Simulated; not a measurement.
C4H8O2, SMILES `CCC(=O)OC`, relaxed with RKS PBE-D4/def2-SVP from a rough embedded geometry. The force threshold is 0.03 eV/Å; the program also tests the step.

Charge 0, multiplicity 1.

Start:

```xyz
14

C    -0.880    0.492   -1.794
C    -0.662   -0.769   -0.916
C    -0.288   -0.403    0.498
O    -1.109   -0.410    1.416
O     1.020   -0.075    0.547
C     1.395    0.308    1.887
H    -1.685    1.143   -1.343
H    -1.137    0.229   -2.832
H     0.067    1.131   -1.797
H     0.139   -1.367   -1.368
H    -1.533   -1.398   -0.945
H     1.288   -0.535    2.595
H     0.876    1.143    2.193
H     2.508    0.511    1.858
```

(1) By how much does the energy fall, and how many steps does the optimiser take? (Best estimate.)

(2) Which bonds change most? (Estimate.)

(3) Give the relaxed structure. (An estimate is asked.)

Results:

(1) Computed: 30.57 kJ/mol, in 27 steps, 6 of them rejected.

(2) Computed: C6–H13 from 1.030 to 1.110 Å; C1–H9 from 1.143 to 1.107 Å; C2–H11 from 1.075 to 1.107 Å; C6–H14 from 1.132 to 1.105 Å.

(3) Computed: 
```xyz
14

C    -0.693    0.494   -1.811
C    -0.807   -0.737   -0.908
C    -0.321   -0.541    0.517
O    -0.850   -0.996    1.513
O     0.820    0.200    0.555
C     1.366    0.411    1.861
H    -1.297    1.338   -1.421
H    -1.055    0.265   -2.833
H     0.357    0.837   -1.884
H    -0.209   -1.575   -1.334
H    -1.848   -1.105   -0.833
H     1.600   -0.555    2.354
H     0.650    0.960    2.507
H     2.287    1.004    1.718
```
